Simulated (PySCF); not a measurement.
## Telling isomers of C$_{7}$H$_{7}$F apart by NMR

PySCF 2.14.0 with density-fitted response routines calculation with shielding tensors at PBE0/pcSseg-1 (GIAO) and geometry: GFN2-xTB; non-relativistic Hamiltonian, in vacuum, one averaged value for each set of equivalent atoms, single conformer.

Shifts are taken against calculated references (same method and geometry level): TMS for 1H (31.72 ppm), 13C (186.93 ppm). Splittings of carbon signals by F and P are missing where no couplings were computed. Where no couplings were computed, multiplicities follow the n + 1 count of equivalent neighbours, and m marks all less simple cases (inequivalent or close neighbours, rings, F or P nearby). Shifts are as computed. Against solution values, carbons near 30 ppm lie about +3 ppm off and those near 130 ppm about +5 ppm. Of 1211 compounds with measured shifts, 218 miss one by over three times the rms of a fit or turn the order of signals round; such compounds aren't used in these exercises.

(1) Tabulate the signals of `CC#C[C@@]1(F)C=CC1`, `FCc1ccccc1` and their relative energies.

(2) What is the quickest way to tell CC#C[C@@]1(F)C=CC1 from FCc1ccccc1?

Answers

(1) 
| SMILES | carbon types | δC | δH | E rel. (kcal/mol) |
| --- | --- | --- | --- | --- |
| CC#C[C@@]1(F)C=CC1 | 3×C 2×CH 1×CH2 1×CH3 | 149.9, 149.2, 91.8, 88.7, 83.2, 49.4, 4.8 | 6.63 (m, 1H), 6.45 (m, 1H), 3.07 (m, 1H), 2.91 (m, 1H), 2.09 (s, 3H) | 77.4 |
| FCc1ccccc1 | 1×C 5×CH 1×CH2 | 144.5, 134.1, 132.4, 127.9, 86.8 | 7.72 (m, 2H), 7.58 (m, 2H), 7.57 (m, 1H), 5.97 (m, 2H) | 0.0 |

Energies are electronic energies at PBE0/pcSseg-1 on these geometries, without zero-point or thermal terms, each for the one conformer computed, which needn't be the lowest.

(2) Count the carbon signals: 7 against 5. The first has an alkyne carbon (C) at 83.2 ppm, the second a substituted aromatic carbon (C) at 144.5 ppm. Their most deshielded carbons lie at 149.9 and 144.5 ppm. In the proton spectra the most deshielded non-exchanging signals are 6.63 (m, 1H) and 7.72 (m, 2H).

Of two timed runs behind this (PBE0/pcSseg-1 NMR shielding; inputs of 15 atoms), the shorter took 22 s of wall time and the longer 39 s, on one thread (processor not recorded).
